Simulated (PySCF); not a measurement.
Dipole moment and polarisability of 4-methyl-1-pentene

4-methyl-1-pentene, C₆H₁₂.
Geometry (PBE0-D3(BJ)/def2-SVP, Å), atoms numbered from 1 in this order:
```
atom  x, y, z in Å
C1    -2.757   -0.315    0.181
C2    -1.710    0.492    0.351
C3    -0.505    0.558   -0.533
C4     0.820    0.290    0.197
C5     0.855   -1.109    0.800
C6     2.003    0.520   -0.735
H7    -2.805   -1.017   -0.659
H8    -3.607   -0.305    0.869
H9    -1.706    1.176    1.210
H10   -0.615   -0.154   -1.370
H11   -0.453    1.565   -0.986
H12    0.893    1.020    1.025
H13    1.800   -1.288    1.336
H14    0.770   -1.875    0.010
H15    0.025   -1.269    1.504
H16    1.999    1.541   -1.149
H17    2.960    0.373   -0.211
H18    1.976   -0.184   -1.583
```

Level: wB97X-D/def2-SVPD (PySCF), static field, nuclei fixed, core orbitals frozen in the response. The polarisability tensor in these axes (au):

```
x   89.79  6.29 -2.50
y    6.29 70.16 -1.19
z   -2.50 -1.19 67.35
```

Question: Diagonalise the tensor; give its mean and Δα, where Δα² is half the sum of the squared differences of the eigenvalues.

Answer: Principal values 66.91, 68.45 and 91.94 au; mean 75.77 au = 11.23 Å³ = 12.49 × 10⁻⁴⁰ C²·m²/J; Δα = 24.29 au (32 % of the mean).

Question: What is the dipole moment, and where does it point?

Answer: (0.35, 0.18, 0.02) D, 0.40 D in size, pointing from the negative to the positive side. Measured along this direction, the outermost atoms are H8 at the negative end and H17 at the positive end.

Question: Find the Langevin capture rate constant for NH4+ (18.034 u) meeting this molecule (84.094 u), k = 2.342 × 10⁻⁹ cm³/s × √(α in Å³ / reduced mass in u).

Answer: The reduced mass is 14.85 u, so k = 2.04 × 10⁻⁹ cm³/s. The formula leaves out the permanent dipole, which adds to the capture rate.

Question: What depolarisation ratio follows for Rayleigh scattering of linearly polarised light, taking the static tensor?

Answer: ρ = 3Δα²/(45ᾱ² + 4Δα²) = 1770.2/(258316 + 2360.3) = 0.00679.

Question: Along which axes do the principal values lie, and how far do the nuclei extend along each?

Answer: Largest value along (0.95, 0.28, -0.11), where the nuclei span 6.57 Å; middle along (-0.30, 0.91, -0.29), 3.95 Å; least along (0.02, 0.31, 0.95), 3.01 Å. The response follows the extents in order.

Isolated species at its PBE0-D3(BJ)/def2-SVP geometry (one conformer only).

Time and hardware: the TDDFT wB97X-D/def2-SVPD run behind this (18 atoms in its input) took 74 s of wall time on one thread of Arm Neoverse V1, with a peak memory of 0.91 GiB. The host was shared, so the time is rough.
